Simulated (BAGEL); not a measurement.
# C4H8O2 (methyl propionate): HF/6-31G(d) (density fitting with cc-pvqz-jkfit, spherical functions)

What is the energy change on altering one bond length of C4H8O2 (methyl propionate) at HF/6-31G* (density fitting with cc-pvqz-jkfit, spherical functions)? 

Program for the calculation: BAGEL 1.2.2.

3 further runs of the same task are left out: 3 set aside as unsound or not needed. Runs told in other sessions of the task aren't counted.

### 1 The system as given

C4H8O2 has 14 atoms, charge 0, and is taken as a singlet. As SMILES, `CCC(=O)OC`. The coordinates come from a PBE0-D4/def2-TZVP relaxation. This is one conformer, not always the lowest.

Bond lengths: C1–C2 1.526 Å, C2–C3 1.502 Å, C3–O4 1.202 Å, C3–O5 1.342 Å, O5–C6 1.423 Å, C1–H7 1.092 Å, C1–H8 1.091 Å, C1–H9 1.091 Å, C2–H10 1.092 Å, C2–H11 1.090 Å, C6–H12 1.091 Å, C6–H13 1.091 Å, C6–H14 1.088 Å. Some angles: C1–C2–C3 110.9°, C2–C3–O4 125.4°, C2–C3–O5 111.3°, O4–C3–O5 123.2°, C3–O5–C6 115.3°, C1–C2–H10 110.0°, C1–C2–H11 110.6°, C3–C2–H10 109.1°, C3–C2–H11 107.3°, C2–C1–H7 110.9°.

### 2 A single-point energy at HF/6-31G(d) (density fitting with cc-pvqz-jkfit, spherical functions)

calc.json

```json
{ "bagel" : [

{
  "title" : "molecule",
  "basis" : "6-31gs.json",
  "df_basis" : "cc-pvqz-jkfit",
  "angstrom" : true,
  "geometry" : [
    { "atom" : "C", "xyz" : [      -1.214090,      -1.633170,      -0.058440 ] },
    { "atom" : "C", "xyz" : [      -0.279250,      -0.963940,       0.944990 ] },
    { "atom" : "C", "xyz" : [       0.026370,       0.447990,       0.533810 ] },
    { "atom" : "O", "xyz" : [      -0.528030,       1.430010,       0.949350 ] },
    { "atom" : "O", "xyz" : [       0.986550,       0.486970,      -0.402400 ] },
    { "atom" : "C", "xyz" : [       1.298800,       1.783760,      -0.898420 ] },
    { "atom" : "H", "xyz" : [      -2.152270,      -1.081120,      -0.143780 ] },
    { "atom" : "H", "xyz" : [      -1.448550,      -2.650380,       0.259820 ] },
    { "atom" : "H", "xyz" : [      -0.754700,      -1.684520,      -1.047180 ] },
    { "atom" : "H", "xyz" : [       0.654630,      -1.525430,       1.018820 ] },
    { "atom" : "H", "xyz" : [      -0.742880,      -0.921330,       1.930860 ] },
    { "atom" : "H", "xyz" : [       1.655140,       2.427890,      -0.093300 ] },
    { "atom" : "H", "xyz" : [       0.419600,       2.244500,      -1.351260 ] },
    { "atom" : "H", "xyz" : [       2.078680,       1.638770,      -1.642860 ] }
  ]
},

{
  "title" : "hf"
},

{
  "title" : "print",
  "file" : "orbitals.molden",
  "orbitals" : true
}

]}
```

The basis set 6-31G* is read from a file made from the Basis Set Exchange's data (not shown).

Started as:

```sh
BAGEL_NUM_THREADS=1 BAGEL calc.json > calc.out
```

Log:

```text
* using 1 threads per process

  ===============================================================
  ===============================================================

  *** Geometry ***

  { "atom" : "C", "xyz" : [     -2.294298,     -3.086244,     -0.110436 ] },
  { "atom" : "C", "xyz" : [     -0.527706,     -1.821583,      1.785772 ] },
  { "atom" : "C", "xyz" : [      0.049832,      0.846578,      1.008755 ] },
  { "atom" : "O", "xyz" : [     -0.997832,      2.702327,      1.794011 ] },
  { "atom" : "O", "xyz" : [      1.864309,      0.920240,     -0.760426 ] },
  { "atom" : "C", "xyz" : [      2.454376,      3.370818,     -1.697768 ] },
  { "atom" : "H", "xyz" : [     -4.067201,     -2.043021,     -0.271705 ] },
  { "atom" : "H", "xyz" : [     -2.737363,     -5.008492,      0.490989 ] },
  { "atom" : "H", "xyz" : [     -1.426176,     -3.183281,     -1.978883 ] },
  { "atom" : "H", "xyz" : [      1.237071,     -2.882645,      1.925291 ] },
  { "atom" : "H", "xyz" : [     -1.403840,     -1.741061,      3.648797 ] },
  { "atom" : "H", "xyz" : [      3.127761,      4.588047,     -0.176311 ] },
  { "atom" : "H", "xyz" : [      0.792929,      4.241490,     -2.553511 ] },
  { "atom" : "H", "xyz" : [      3.928136,      3.096826,     -3.104555 ] },

  Number of auxiliary basis functions:     1044

  Since a DF basis is specified, we compute 2- and 3-index integrals:
    o Being stored without compression. Storage requirement is 0.084 GB

  Number of basis functions:      100
  Number of electrons      :       48

    * METHOD: MOLECULE                             1.41

  *** RHF ***

  === Nuclear Repulsion ===
   247.4888436077

      * DIIS with orbital gradients will be used.

  === RHF iteration (6-31gs.json) ===
      0       -305.61340687          0.01800993           0.31
      1       -305.78610703          0.01158929           0.28
      2       -305.86464475          0.00189581           0.28
      3       -305.86755852          0.00080918           0.29
      4       -305.86805130          0.00017700           0.30
      5       -305.86810623          0.00009704           0.29
      6       -305.86812078          0.00004347           0.29
      7       -305.86812563          0.00001110           0.28
      8       -305.86812579          0.00000483           0.29
      9       -305.86812581          0.00000188           0.30
     10       -305.86812581          0.00000071           0.29
     11       -305.86812581          0.00000021           0.29
     12       -305.86812581          0.00000009           0.29
     13       -305.86812581          0.00000003           0.29
     14       -305.86812581          0.00000001           0.29
     15       -305.86812581          0.00000001           0.29
    * SCF iteration converged.

    * Permanent dipole moment:
           (   -0.388970,     0.513750,     0.431830) a.u.

    * METHOD: HF                                   5.18

    * METHOD: PRINT                                0.02

  ===============================================================
```

It took 6.9 s on 1 thread of Arm Neoverse V2, shared host; peak memory 0.28 GiB.

### 3 The distorted shape, same level

calc.json

```json
{ "bagel" : [

{
  "title" : "molecule",
  "basis" : "6-31gs.json",
  "df_basis" : "cc-pvqz-jkfit",
  "angstrom" : "true",
  "geometry" : [
    { "atom" : "C", "xyz" : [      -1.320995,      -1.826414,      -0.299982 ] },
    { "atom" : "C", "xyz" : [      -0.386155,      -1.157184,       0.703448 ] },
    { "atom" : "C", "xyz" : [      -0.080535,       0.254746,       0.292268 ] },
    { "atom" : "O", "xyz" : [      -0.634935,       1.236766,       0.707808 ] },
    { "atom" : "O", "xyz" : [       0.879645,       0.293726,      -0.643942 ] },
    { "atom" : "C", "xyz" : [       1.191895,       1.590516,      -1.139962 ] },
    { "atom" : "H", "xyz" : [      -2.259175,      -1.274364,      -0.385322 ] },
    { "atom" : "H", "xyz" : [      -1.555455,      -2.843624,       0.018278 ] },
    { "atom" : "H", "xyz" : [      -0.861605,      -1.877764,      -1.288722 ] },
    { "atom" : "H", "xyz" : [       0.547725,      -1.718674,       0.777278 ] },
    { "atom" : "H", "xyz" : [      -0.849785,      -1.114574,       1.689318 ] },
    { "atom" : "H", "xyz" : [       1.655140,       2.427890,      -0.093300 ] },
    { "atom" : "H", "xyz" : [       0.312695,       2.051256,      -1.592802 ] },
    { "atom" : "H", "xyz" : [       1.971775,       1.445526,      -1.884402 ] }
  ]
},

{
  "title" : "hf",
  "charge" : 0
},

{
  "title" : "print",
  "file" : "orbitals.molden",
  "orbitals" : "true"
}

]}
```

The basis set 6-31G* is read from a file made from the Basis Set Exchange's data (not shown).

Started as:

```sh
BAGEL_NUM_THREADS=1 BAGEL calc.json > calc.out
```

Log:

```text
* using 1 threads per process

  ===============================================================
  ===============================================================

  *** Geometry ***

  { "atom" : "C", "xyz" : [     -2.496319,     -3.451422,     -0.566884 ] },
  { "atom" : "C", "xyz" : [     -0.729727,     -2.186761,      1.329324 ] },
  { "atom" : "C", "xyz" : [     -0.152189,      0.481400,      0.552306 ] },
  { "atom" : "O", "xyz" : [     -1.199853,      2.337149,      1.337563 ] },
  { "atom" : "O", "xyz" : [      1.662288,      0.555062,     -1.216874 ] },
  { "atom" : "C", "xyz" : [      2.252355,      3.005640,     -2.154216 ] },
  { "atom" : "H", "xyz" : [     -4.269222,     -2.408199,     -0.728153 ] },
  { "atom" : "H", "xyz" : [     -2.939384,     -5.373671,      0.034540 ] },
  { "atom" : "H", "xyz" : [     -1.628197,     -3.548460,     -2.435332 ] },
  { "atom" : "H", "xyz" : [      1.035050,     -3.247823,      1.468843 ] },
  { "atom" : "H", "xyz" : [     -1.605861,     -2.106240,      3.192348 ] },
  { "atom" : "H", "xyz" : [      3.127761,      4.588047,     -0.176311 ] },
  { "atom" : "H", "xyz" : [      0.590908,      3.876312,     -3.009960 ] },
  { "atom" : "H", "xyz" : [      3.726115,      2.731648,     -3.561004 ] },

  Number of auxiliary basis functions:     1044

  Since a DF basis is specified, we compute 2- and 3-index integrals:
    o Being stored without compression. Storage requirement is 0.084 GB

  Number of basis functions:      100
  Number of electrons      :       48

    * METHOD: MOLECULE                             1.54

  *** RHF ***

  === Nuclear Repulsion ===
   246.3092783733

      * DIIS with orbital gradients will be used.

  === RHF iteration (6-31gs.json) ===
      0       -305.56713988          0.01800969           0.34
      1       -305.74079928          0.01161835           0.32
      2       -305.82027967          0.00189260           0.32
      3       -305.82326457          0.00082977           0.32
      4       -305.82378470          0.00018290           0.35
      5       -305.82384587          0.00010216           0.32
      6       -305.82386188          0.00004542           0.32
      7       -305.82386720          0.00001119           0.32
      8       -305.82386736          0.00000501           0.32
      9       -305.82386738          0.00000193           0.32
     10       -305.82386738          0.00000073           0.32
     11       -305.82386738          0.00000020           0.32
     12       -305.82386738          0.00000010           0.32
     13       -305.82386738          0.00000004           0.32
     14       -305.82386738          0.00000001           0.34
     15       -305.82386738          0.00000001           0.32
    * SCF iteration converged.

    * Permanent dipole moment:
           (   -0.315361,     0.607892,     0.494496) a.u.

    * METHOD: HF                                   5.77

    * METHOD: PRINT                                0.02

  ===============================================================
```

It took 7.8 s on 1 thread of Arm Neoverse V2, shared host; peak memory 0.28 GiB.

### 4 Summary of results

At HF/6-31G* (density fitting with cc-pvqz-jkfit, spherical functions):

```
                                                          quantity          value
                                         first shape: total energy  -305.86813 Eh
                                        first shape: dipole moment         1.97 D
                                          first shape: HOMO energy      -11.87 eV
                                          first shape: LUMO energy        5.05 eV
                                        first shape: HOMO–LUMO gap       16.93 eV
                                     distorted shape: total energy  -305.82387 Eh
                                    distorted shape: dipole moment         2.15 D
                                      distorted shape: HOMO energy      -11.86 eV
                                      distorted shape: LUMO energy        4.86 eV
                                    distorted shape: HOMO–LUMO gap       16.72 eV
energy change with the C6–H12 bond stretched from 1.091 to 1.418 Å       1.204 eV
```

In words: With the C6–H12 bond stretched from 1.091 to 1.418 Å the energy rises by 1.20 eV (28 kcal/mol). The first shape isn't relaxed at this level, so the change isn't measured from a minimum.
